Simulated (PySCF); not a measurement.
# What binds to dimethyl sulfide, and how strongly

Gas-phase complexes of dimethyl sulfide, each in one structure from a short search with a few starts, optimised by PBE0-D3(BJ)/def2-SVPD; other ways of binding may lie lower. Energies in kcal/mol, wB97M-D3(BJ)/def2-SVPD, counterpoise-corrected (PySCF): interaction is complex less parts frozen as they stand in it, binding adds what it costs to deform them. Contacts are written partner···dimethyl sulfide; electrostatic, Pauli and orbital are terms of the uncorrected same energy, whose rest is dispersion or correlation.

No frequency run checks that these structures are minima. 1 further partner within 0.25 kcal/mol of a listed one is not ranked.

Q: Order these partners of dimethyl sulfide by binding energy, strongest first: sulfur difluoride, carbon dioxide, formic acid, sulfur trioxide, sulfur dioxide, acetylene.

A: sulfur trioxide (-18.6), formic acid (-9.1), sulfur dioxide (-8.0), sulfur difluoride (-6.2), acetylene (-3.4), carbon dioxide (-3.0).
```json
{"partner": "sulfur trioxide", "contact": "S···S", "distance (Å)": "2.37", "binding": "-18.6", "interaction": "-27.6", "electrostatic": "-71.8", "Pauli": "114.3", "orbital": "-69.0"}
{"partner": "formic acid", "contact": "H···S", "distance (Å)": "2.14", "binding": "-9.1", "interaction": "-10.0", "electrostatic": "-16.7", "Pauli": "18.2", "orbital": "-10.7"}
{"partner": "sulfur dioxide", "contact": "S···S", "distance (Å)": "2.76", "binding": "-8.0", "interaction": "-9.0", "electrostatic": "-27.5", "Pauli": "42.0", "orbital": "-22.2"}
{"partner": "sulfur difluoride", "contact": "S···S", "distance (Å)": "2.64", "binding": "-6.2", "interaction": "-8.0", "electrostatic": "-31.0", "Pauli": "48.2", "orbital": "-24.5"}
{"partner": "acetylene", "contact": "H···S", "distance (Å)": "2.52", "binding": "-3.4", "interaction": "-3.5", "electrostatic": "-5.2", "Pauli": "5.7", "orbital": "-3.6"}
{"partner": "carbon dioxide", "contact": "C···S", "distance (Å)": "3.26", "binding": "-3.0", "interaction": "-3.1", "electrostatic": "-5.0", "Pauli": "4.7", "orbital": "-1.8"}
```

Time and hardware: 7 timed runs behind this (inputs of 12 to 14 atoms) needed 34 to 97 s of wall time each (median 41 s), on one thread of Arm Neoverse V2 or Intel Xeon 6975P-C. The hosts were shared with other jobs, which can slow a run.
